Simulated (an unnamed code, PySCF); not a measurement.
Species: dichloroboranyl(trimethyl)silane, C3H9BCl2Si, net charge 0, singlet state. SMILES: C[Si](C)(C)B(Cl)Cl
Structure (B3LYP-D3(BJ)/def2-TZVP (unnamed code) minimum search):
```
Si
C 1 1.8775
H 2 1.0918 1 111.17
H 2 1.0918 3 107.60 1 -121.96
H 2 1.0926 3 107.94 4 -116.25
C 1 1.8824 2 110.43 3 -179.21
H 6 1.0915 1 111.02 2 178.30
H 6 1.0919 7 107.94 1 122.46
H 6 1.0929 7 108.02 8 116.32
C 1 1.8824 2 110.43 3 59.36
H 10 1.0915 1 111.02 2 -178.30
H 10 1.0919 11 107.94 1 -122.46
H 10 1.0929 11 108.02 12 -116.32
B 1 2.0231 2 110.50 3 -59.93
Cl 14 1.7584 1 122.75 2 0.00
Cl 14 1.7619 15 117.47 1 -180.00
```
Charge 0, spin multiplicity 1.


Quantity: enthalpy of formation at 298 K (from the atomisation energy, B3LYP-D3(BJ)/def2-TZVP harmonic zero-point and thermal terms from PySCF, and the atoms' enthalpies of formation in the G2/97 table, which holds older values for B and Si; no spin-orbit terms, and no core term in the frozen-core levels), in kcal/mol. Correlated levels leave the core frozen unless marked. UHF or UKS for open shells. Spin-orbit coupling is left out. Non-relativistic. The coupled-cluster limit lacks core correlation, which all-electron functionals hold. Basis-set limits of correlation are two-point, X^-3; Hartree-Fock from the larger set. [CCSD(T)-MP2]/basis is that difference in the basis named.

```tsv
level	program	enthalpy of formation at 298 K (kcal/mol)	minus last row
HF/aug-cc-pV(D+d)Z	unnamed code	261.2	352.2
PBE-D3(BJ)/def2-TZVPD	unnamed code + dftd3	-113.9	-22.9
r2SCAN/def2-TZVPD	unnamed code	-97.4	-6.4
B3LYP-D4/def2-TZVPD	unnamed code + dftd4	-87.9	3.1
PBE0/def2-TZVP	unnamed code	-91.6	-0.6
r2SCAN0-D4/def2-TZVPD	unnamed code + dftd4	-87.3	3.7
PBE-QIDH/def2-TZVPD	unnamed code	-87.5	3.5
MP2/aug-cc-pV(D+d)Z	unnamed code	-22.5	68.5
MP2/cc-pV(T+d)Z	unnamed code	-76.5	14.5
RI-MP2/CBS(cc-pV(T+d)Z,cc-pV(Q+d)Z)	unnamed code	-111.3	-20.3
CCSD/cc-pV(D+d)Z	unnamed code	26.2	117.2
CCSD(T)/cc-pV(D+d)Z	unnamed code	12.6	103.6
CCSD(T)/aug-cc-pV(T+d)Z	unnamed code	-63.2	27.8
RI-MP2/CBS(aug-cc-pV(T+d)Z,aug-cc-pV(Q+d)Z)+[CCSD(T)-MP2]/aug-cc-pV(D+d)Z	unnamed code	-89.2	1.8
RI-MP2/CBS(aug-cc-pV(T+d)Z,aug-cc-pV(Q+d)Z)+[CCSD(T)-MP2]/aug-cc-pV(T+d)Z	unnamed code	-91.0	0.0
```
